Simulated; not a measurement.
## Anatase TiO2 (metastable phase): smallest direct gap on the k points sampled by level of theory

No measured gap is used here.

All levels are at the measured cell except r²SCAN+rVV10, which is at its own relaxed cell (11.32 Å³/atom).

Task: Put these levels in order of the smallest direct gap on the k points sampled that they give for anatase TiO2 (metastable phase), smallest first: Hartree–Fock, LDA, PBE, r²SCAN+rVV10, r²SCAN50.

Result: LDA (2.36 eV), PBE (2.46 eV), r²SCAN+rVV10 (2.87 eV), r²SCAN50 (7.45 eV), Hartree–Fock (13.19 eV)

At these levels the smallest gap is indirect and lower: PBE 2.12, r²SCAN+rVV10 2.51, LDA 2.01, Hartree–Fock 12.75, r²SCAN50 7.07 eV. Computed values are for a static lattice.  Values are at the measured cell; r²SCAN+rVV10 at the level's own relaxed cell. Cutoffs and k meshes differ between the levels. The program's density-functional and Hartree–Fock values are scalar-relativistic unless marked +SOC, with PAW data made under PBE.
